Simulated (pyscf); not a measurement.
# Hydrogen abstraction: HO–P(OH)–OH + H atom (H•) → •O–P(OH)–OH + hydrogen (H₂)

Gas phase, doublet surface, charge 0. Bonds broken: O1–H5. Bonds formed: H5–H8. Optimised with ωB97X-D3(BJ)/def2-SVP in PySCF.

Transition state (Å):

```xyz
8

O      0.5632    -0.4799     0.4750
P     -0.9525     0.0469     0.5712
O     -0.9714     1.5438    -0.0752
O     -1.6943    -0.6874    -0.7185
H      1.0354    -0.4093    -0.6081
H     -0.9893     1.5185    -1.0452
H     -1.8150    -1.6362    -0.5815
H      1.2765    -0.3256    -1.5261
```

One imaginary mode, 1839i cm⁻¹; descent along it reached the two sides named.

```csv
bond,change,reactant side (Å),saddle,product side
O1–H5,breaks,0.969,1.184,2.505
H5–H8,forms,2.9,0.953,0.762
```

Electronic energies relative to the separated reactants (kcal/mol):

| level | barrier | reaction energy | reverse barrier |
|---|---|---|---|
| ωB97X-D3(BJ)/def2-TZVP | 9.7 | -20.5 | 30.2 |
| PBE/def2-TZVP | -1.0 | -23.6 | 22.6 |
| r²SCAN/def2-TZVP | -0.8 | -26.9 | 26.1 |
| B3LYP-D3(BJ)/def2-TZVP | 1.0 | -24.2 | 25.2 |
| PBE0-D3(BJ)/def2-TZVP | 5.2 | -20.3 | 25.6 |
| M06-2X/def2-TZVP | 10.5 | -18.1 | 28.6 |
| ωB97M-D3(BJ)/def2-TZVP | 9.6 | -18.0 | 27.7 |
| HF/def2-TZVP | 25.0 | -13.2 | 38.2 |

With ωB97M-D3(BJ)/def2-TZVP energies and thermal terms (ideal gas, 1 atm, RRHO with modes under 100 cm⁻¹ raised to 100, one conformer, R ln 2 for rigid chiral ones), in kcal/mol:

```csv
T (K),ΔH‡,ΔG‡,ΔH,ΔG
298,6.9,13.7,-18.5,-19.7
600,6.4,20.8,-18.8,-20.8
900,6.2,28.1,-19.3,-21.7
1200,6.1,35.4,-19.8,-22.4
```

At PBE, r²SCAN this geometry lies under the reactants; that is no barrier but a single point on another level's saddle; such a level's own saddle, if it has one, lies nearer that side and is low. This is the saddle that the search found; another between the same sides may lie lower. The angle at the transferred H is 171°.
